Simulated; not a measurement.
Input (BLYP/def2-TZVPD):

Input:
```yaml
crystal:
  periodic: [false, false, false]
  atoms:
    - {symbol: C, position_ang: [-1.14659696, 0.19791697, -0.22441083]}
    - {symbol: C, position_ang: [0.29908017, 0.28010746, 0.19941501]}
    - {symbol: O, position_ang: [1.10260842, -0.59140783, 0.04547012]}
    - {symbol: H, position_ang: [-1.30678397, 1.04312765, -0.90390711]}
    - {symbol: H, position_ang: [-1.73428594, 0.36827811, 0.68517969]}
    - {symbol: H, position_ang: [-1.36107743, -0.76000289, -0.68891824]}
    - {symbol: H, position_ang: [0.66638069, 1.21171322, 0.69385963]}
basis:
  gaussian:
    orbitals: def2-TZVPD
hamiltonian:
  xc: {name: BLYP}
total_charge: 1
magnetization: {spin_polarized: true, initial_magnetization: 1}
output: {forces: true}
```

Output:

```
Functional definition: BLYP
integrals: 0.04 GiB planned
736 factors; their error is unknown
mean field: 0.54 GiB planned
mean field evaluation 1: about -4163.5145 eV, gradient 5.7e1 eV
mean field evaluation 2: about -4146.0735 eV, gradient 8.3e1 eV
mean field evaluation 4: about -4176.2232 eV, gradient 8.3e0 eV
mean field evaluation 8: about -4176.5095 eV, gradient 2.7e-1 eV
mean field evaluation 16: about -4176.4788 eV, gradient 2.6e-4 eV
mean field -4176.47879025 eV, -153.4827646229 hartree, gradient 1.5e-5 eV, S^2 0.753971; 0 other end points of the search recorded, 0 dependent functions left out
the calculation of the forces begins
reference -4176.47906894 eV, -153.4827748644 hartree; 12, 11 occupied and 138, 139 virtual orbitals, 736 factors
Total energy: -4176.47906894 eV, -153.4827748644 hartree
Atom 0 at    -1.146597     0.197917    -0.224411 Å, force    -0.248580     0.038799    -0.050397 eV/Å
Atom 1 at     0.299080     0.280107     0.199415 Å, force    -0.075866     0.126268     0.033214 eV/Å
Atom 2 at     1.102608    -0.591408     0.045470 Å, force     0.492099    -0.497559    -0.078916 eV/Å
Atom 3 at    -1.306784     1.043128    -0.903907 Å, force    -0.042939     0.193723    -0.138019 eV/Å
Atom 4 at    -1.734286     0.368278     0.685180 Å, force    -0.132592     0.052198     0.195234 eV/Å
Atom 5 at    -1.361077    -0.760003    -0.688918 Å, force    -0.012499    -0.207360    -0.091424 eV/Å
Atom 6 at     0.666381     1.211713     0.693860 Å, force     0.020377     0.293931     0.130308 eV/Å
Dipole moment:    -0.255468     0.412735     0.106552 e Å
```
